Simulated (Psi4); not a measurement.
# C4H2N (3-cyano propargyl radical): UHF/3-21G

What is the vertical ionisation energy of C4H2N (3-cyano propargyl radical) at UHF/3-21G? 

The calculation is run with Psi4 1.11.

1 further run of the same task is left out (set aside as unsound or not needed). Runs told in other sessions of the task aren't counted.

### 1 Starting point

C4H2N: 7 atoms, total charge 0, spin state doublet. As SMILES, `[CH2]C#CC#N`. The coordinates come from a PBE0-D4/def2-TZVP relaxation.

Bond lengths: C1–C2 1.347 Å, C2–C3 1.232 Å, C3–C4 1.352 Å, C4–N5 1.161 Å, C1–H6 1.083 Å, C1–H7 1.083 Å. Angles: C1–C2–C3 180.0°, C2–C3–C4 180.0°, C3–C4–N5 180.0°, C2–C1–H6 120.7°, C2–C1–H7 120.7°, H6–C1–H7 118.7°.

### 2 Energy and forces at UHF/3-21G

File c4h2n.json:

```json
{
  "schema_name": "qcschema_input",
  "schema_version": 1,
  "molecule": {
    "schema_name": "qcschema_molecule",
    "schema_version": 2,
    "symbols": ["C", "C", "C", "C", "N", "H", "H"],
    "geometry": [-1.32579405, 1.91179813, 2.19308386, -0.26985289, 0.38932138, 0.4464478, 0.69524914, -1.00227294, -1.14999283, 1.75419497, -2.52960629, -2.90176895, 2.66415479, -3.8418888, -4.40691691, -3.07386631, 1.38382754, 3.11920084, -0.44408564, 3.68882098, 2.699984],
    "molecular_charge": 0,
    "molecular_multiplicity": 2,
    "fix_symmetry": "c1"
  },
  "driver": "gradient",
  "model": {
    "method": "hf",
    "basis": "3-21G"
  },
  "keywords": {
    "reference": "uhf",
    "puream": true,
    "e_convergence": 1e-09,
    "d_convergence": 1e-08,
    "scf_type": "pk",
    "maxiter": 100,
    "scf_properties": ["MULLIKEN_CHARGES", "QUADRUPOLE", "DIPOLE"]
  }
}
```

Started as:

```sh
$ psi4 --qcschema c4h2n.json -n 1 --memory 2200MB
```

stdout:

```text
[...]
  Running in c1 symmetry.
[...]
  Nuclear repulsion =  115.365742594997570
[...]
  Multiplicity = 2
[...]
  Nalpha       = 17
  Nbeta        = 16
[...]
    Number of basis functions: 49
[...]
   @UHF iter   1:  -205.73941163491992   -1.16303e+00   6.81512e-03 ADIIS/DIIS
[...]
   @UHF iter  23:  -205.84554548622455   -6.25278e-13   4.14434e-09 DIIS
[...]
   @S^2 Observed:                1.445270236E+00
[...]
  @UHF Final Energy:  -205.84554548622455
   => Energetics <=
    Nuclear Repulsion Energy =            115.3657425949975703
    One-Electron Energy =                -504.7589208882304774
    Two-Electron Energy =                 183.5476328070083412
    Total Energy =                       -205.8455454862245517
  UHF NO Occupations:
  HONO-2 :   15  A 1.8735082
  HONO-1 :   16  A 1.8500436
  HONO-0 :   17  A 1.0000000
  LUNO+0 :   18  A 0.1499564
  LUNO+1 :   19  A 0.1264918
[...]
 Multipole Moments:
 ------------------------------------------------------------------------------------
     Multipole            Electronic (a.u.)      Nuclear  (a.u.)        Total (a.u.)
 ------------------------------------------------------------------------------------
 L = 1.  Multiply by 2.5417464519 to convert [e a0] to [Debye]
 Dipole X            :          1.7534833           -2.4302708           -0.6767875
 Dipole Y            :         -2.5283617            3.5042977            0.9759360
 Dipole Z            :         -2.9005087            4.0200021            1.1194934
 Magnitude           :                                                    1.6321023
 L = 2.  Multiply by 1.3450342976 to convert [e a0^2] to [Debye ang]
 Quadrupole XX       :       -100.7372827           79.4246773          -21.3126054
 Quadrupole XY       :        107.3277194         -106.5166085            0.8111109
[...]
  Mulliken Charges: (a.u.)
   Center  Symbol    Alpha    Beta     Spin     Total
       1     C     3.72035  2.52597  1.19438 -0.24631
       2     C     2.21250  3.80154 -1.58904 -0.01405
       3     C     3.88676  2.17816  1.70859 -0.06492
       4     C     2.27736  3.42555 -1.14819  0.29709
       5     N     4.27834  3.20807  1.07027 -0.48641
       6     H     0.31234  0.43035 -0.11801  0.25730
       7     H     0.31235  0.43035 -0.11801  0.25730
   Total alpha = 17.00000, Total beta = 16.00000, Total charge = -0.00000
[...]
  -Total Gradient:
     Atom            X                  Y                   Z
    ------   -----------------  -----------------  -----------------
       1        0.008381717114    -0.012078151520    -0.013860486067
       2        0.000981083121    -0.001422845202    -0.001625404384
       3       -0.012439897965     0.017958684522     0.020586947017
       4        0.016753424100    -0.024180987856    -0.027725218634
       5       -0.011190115792     0.016143976823     0.018514770170
       6       -0.006170205377    -0.002529401595     0.002839823754
       7        0.003683994798     0.006108724827     0.001269568146
[...]
```

The result, in JSON:

```text
{
 "driver": "gradient",
 "model": {
  "method": "hf",
  "basis": "3-21G"
 },
 "success": true,
 "return_result": [0.008381717114052094, -0.012078151519673872, -0.013860486067416699, 0.0009810831210593784, -0.0014228452018290039, -0.0016254043841520405, -0.012439897964990787, 0.017958684522098145, 0.02058694701700936, 0.016753424100401093, -0.024180987856132763, -0.027725218634243376, -0.01119011579187279, 0.01614397682331814, 0.018514770169559713, -0.006170205376783866, -0.0025294015952488647, 0.002839823754267029, 0.0036839947980231436, 0.006108724826930423, 0.001269568145514044],
 "properties": {
  "calcinfo_nbasis": 49,
  "calcinfo_nmo": 49,
  "calcinfo_nalpha": 17,
  "calcinfo_nbeta": 16,
  "calcinfo_natom": 7,
  "nuclear_repulsion_energy": 115.36574259499757,
  "return_energy": -205.84554548622455,
  "return_gradient": [0.008381717114052094, -0.012078151519673872, -0.013860486067416699, 0.0009810831210593784, -0.0014228452018290039, -0.0016254043841520405, -0.012439897964990787, 0.017958684522098145, 0.02058694701700936, 0.016753424100401093, -0.024180987856132763, -0.027725218634243376, -0.01119011579187279, 0.01614397682331814, 0.018514770169559713, -0.006170205376783866, -0.0025294015952488647, 0.002839823754267029, 0.0036839947980231436, 0.006108724826930423, 0.001269568145514044],
  "scf_one_electron_energy": -504.7589208882305,
  "scf_two_electron_energy": 183.54763280700834,
  "scf_dipole_moment": [-0.6767875246604764, 0.9759359891853263, 1.119493355932951],
  "scf_total_energy": -205.84554548622455,
  "scf_total_gradient": [0.008381717114052094, -0.012078151519673872, -0.013860486067416699, 0.0009810831210593784, -0.0014228452018290039, -0.0016254043841520405, -0.012439897964990787, 0.017958684522098145, 0.02058694701700936, 0.016753424100401093, -0.024180987856132763, -0.027725218634243376, -0.01119011579187279, 0.01614397682331814, 0.018514770169559713, -0.006170205376783866, -0.0025294015952488647, 0.002839823754267029, 0.0036839947980231436, 0.006108724826930423, 0.001269568145514044],
  "scf_iterations": 23
 }
}
```

Run time: 3 s. Hardware: 1 thread of Intel Xeon Platinum 8488C (Sapphire Rapids), shared host; peak memory 0.19 GiB.

### 3 The singlet cation at the same level

File c4h2n.in:

```
memory 2.2 GB

molecule {
  1 1
  C     -0.701580     1.011680     1.160530
  C     -0.142800     0.206020     0.236250
  C      0.367910    -0.530380    -0.608550
  C      0.928280    -1.338610    -1.535550
  N      1.409810    -2.033040    -2.332040
  H     -1.626620     0.732290     1.650610
  H     -0.235000     1.952040     1.428770
  symmetry c1
  no_reorient
  no_com
}

set basis 3-21G
set reference rhf
set puream true
set e_convergence 1e-09
set d_convergence 1e-08
set scf_type pk

E, wfn = gradient("hf", return_wfn=True)
oeprop(wfn, "MAYER_INDICES", "QUADRUPOLE", "MULLIKEN_CHARGES", title="HF")
print_variables()
```

Started as:

```sh
$ psi4 c4h2n.in c4h2n.out -n 1
```

c4h2n.out:

```text
[...]
  Running in c1 symmetry.
[...]
  Nuclear repulsion =  115.365742552102560
[...]
  Multiplicity = 1
[...]
  Nalpha       = 16
  Nbeta        = 16
[...]
    Number of basis functions: 49
[...]
   @RHF iter   1:  -205.40986276825925   -8.33485e-01   7.30920e-03 DIIS/ADIIS
[...]
   @RHF iter  16:  -205.50402842308844   -1.22213e-12   3.03965e-09 DIIS
[...]
  @RHF Final Energy:  -205.50402842308844
   => Energetics <=
    Nuclear Repulsion Energy =            115.3657425521025601
    One-Electron Energy =                -496.3656761542217737
    Two-Electron Energy =                 175.4959051790307569
    Total Energy =                       -205.5040284230884424
[...]
  -Total Gradient:
     Atom            X                  Y                   Z
    ------   -----------------  -----------------  -----------------
       1       -0.005820666092     0.008398583487     0.009630560047
       2       -0.002842088338     0.004091621767     0.004703522286
       3        0.008787386113    -0.012648234951    -0.014531347339
       4       -0.013325870612     0.019195000936     0.022030838999
       5        0.015894406261    -0.022914441712    -0.026285378707
       6       -0.003578161309    -0.000017600041     0.002581405434
       7        0.000884993977     0.003895070514     0.001870399278
[...]
 Multipole Moments:
 ------------------------------------------------------------------------------------
     Multipole            Electronic (a.u.)      Nuclear  (a.u.)        Total (a.u.)
 ------------------------------------------------------------------------------------
 L = 1.  Multiply by 2.5417464519 to convert [e a0] to [Debye]
 Dipole X            :        -20.9529731           20.2539145           -0.6990585
 Dipole Y            :         30.2131870          -29.2051315            1.0080555
 Dipole Z            :         34.6589272          -33.5026143            1.1563129
 Magnitude           :                                                    1.6857990
 L = 2.  Multiply by 1.3450342976 to convert [e a0^2] to [Debye ang]
 Quadrupole XX       :       -109.1520870           91.6766422          -17.4754448
 Quadrupole XY       :        122.1202422         -124.1833311           -2.0630889
[...]
  Mulliken Charges: (a.u.)
   Center  Symbol    Alpha    Beta     Spin     Total
       1     C     2.99671  2.99671  0.00000  0.00657
       2     C     3.01426  3.01426  0.00000 -0.02852
       3     C     2.90616  2.90616  0.00000  0.18767
       4     C     2.81407  2.81407  0.00000  0.37185
       5     N     3.66549  3.66549  0.00000 -0.33098
       6     H     0.30165  0.30165  0.00000  0.39670
       7     H     0.30165  0.30165  0.00000  0.39670
   Total alpha = 16.00000, Total beta = 16.00000, Total charge =  1.00000
  Mayer Bond Indices:
[...]
```

It took 2 s on 1 thread of Intel Xeon Platinum 8488C (Sapphire Rapids), shared host; peak memory 0.19 GiB.

### 4 Outcome

At UHF/3-21G:

```
                                          quantity          value
                       doublet C4H2N: total energy  -205.84555 Eh
                      doublet C4H2N: dipole moment         4.15 D
 doublet C4H2N: HOMO energy (highest over α and β)      -10.64 eV
  doublet C4H2N: LUMO energy (lowest over α and β)        1.66 eV
                               doublet C4H2N: ⟨S²⟩          1.445
           doublet C4H2N: largest force on an atom     2.079 eV/Å
                      singlet cation: total energy  -205.50403 Eh
                       singlet cation: HOMO energy      -17.56 eV
                       singlet cation: LUMO energy       -7.55 eV
                     singlet cation: HOMO–LUMO gap       10.01 eV
          singlet cation: largest force on an atom     1.971 eV/Å
vertical ionisation energy (to the singlet cation)       9.293 eV
```

What this shows: The vertical ionisation energy comes to 9.29 eV (214 kcal/mol). The largest force (doublet C4H2N) is 2.08 eV/Å: the shape isn't a stationary point for this species at this level. ⟨S²⟩ (doublet C4H2N) is 1.45 where a pure doublet has 0.75: the reference is spin-contaminated. Mulliken charges (doublet C4H2N) run from -0.49 on N5 to +0.30 on C4. With no_com the log's rotational constants are taken about the origin, not the centre of mass, so they aren't the molecule's.
